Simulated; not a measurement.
C6H4. The state is a singlet with charge 0. Geometry B3LYP-D4/def2-SVP; atoms count from 1.

```xyz
10

C     1.1288    0.5754    0.4963
C     0.3012    1.3554   -0.2296
C    -1.1288   -0.5754   -0.4962
C    -0.9253    0.7302   -0.7690
C    -0.3013   -1.3554    0.2297
C     0.9252   -0.7301    0.7690
H    -1.5638    1.3987   -1.3491
H    -0.4237   -2.4117    0.4755
H     1.5638   -1.3988    1.3491
H     0.4238    2.4117   -0.4756
```

The restricted singlet is unstable towards broken spin symmetry in Hartree–Fock (as tested in another run); at PBE0-D4/def2-TZVP this wasn't settled. Another isomer (singlet) lies 1.49 eV lower at PBE0-D4/def2-TZVP; other spin states weren't run for this one.

Q: Estimate the Mulliken populations from the PBE0/def2-TZVP orbitals of the program.

A: 
| atom | charge (e) |
| --- | --- |
| C1 | -0.01 |
| C2 | -0.15 |
| C3 | -0.01 |
| C4 | -0.15 |
| C5 | -0.15 |
| C6 | -0.15 |
| H7 | 0.16 |
| H8 | 0.16 |
| H9 | 0.16 |
| H10 | 0.16 |
Mulliken values and Mayer orders depend strongly on the basis.

Q: And the Mayer bond orders between bonded heavy atoms (over 0.3)?

A: C1–C2 1.69 (1.35 Å); C1–C6 1.69 (1.35 Å); C2–C4 1.20 (1.48 Å); C3–C4 1.69 (1.35 Å); C3–C5 1.69 (1.35 Å); C5–C6 1.20 (1.48 Å). Values over 0.3 also appear between atoms too far apart for a bond (C1–C3 0.43 at 2.72 Å); they arise where an orbital or an unpaired electron spreads over both atoms.
